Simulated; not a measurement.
Input (PBE0/STO-3G):

Input:
```yaml
crystal:
  periodic: [false, false, false]
  atoms:
    - {symbol: C, position_ang: [-0.03415619, 1.19399997, -0.12080902]}
    - {symbol: S, position_ang: [-0.02347166, -0.61225806, 0.14914978]}
    - {symbol: H, position_ang: [1.25486952, -0.89535581, -0.19243828]}
    - {symbol: H, position_ang: [-1.07686297, 1.49906130, -0.05446919]}
    - {symbol: H, position_ang: [0.53441517, 1.62178100, 0.70286010]}
    - {symbol: H, position_ang: [0.40044527, 1.43812083, -1.08501611]}
    - {symbol: H, position_ang: [-0.53238339, -1.03147827, -1.03247883]}
basis:
  gaussian:
    orbitals: STO-3G
hamiltonian:
  xc: {name: PBE0}
total_charge: 1
```

Output:

```
Functional definition: PBE0
integrals: 0.01 GiB planned
233 factors; integrals over basis functions are off by at most 2.2e-5 eV
mean field: 0.06 GiB planned
mean field evaluation 1: about -11809.1176 eV, gradient 1.5e1 eV
mean field evaluation 2: about -11809.3851 eV, gradient 1.3e1 eV
mean field evaluation 4: about -11809.8876 eV, gradient 1.2e-1 eV
mean field evaluation 8: about -11809.8662 eV, gradient 1.1e-4 eV
mean field -11809.86615238 eV, -434.0045760851 hartree, gradient 1.2e-5 eV, S^2 0.000000; 0 other end points of the search recorded, 0 dependent functions left out
reference -11809.86616741 eV, -434.0045766374 hartree; 13, 13 occupied and 6, 6 virtual orbitals, 233 factors
Total energy: -11809.86616741 eV, -434.0045766374 hartree
```
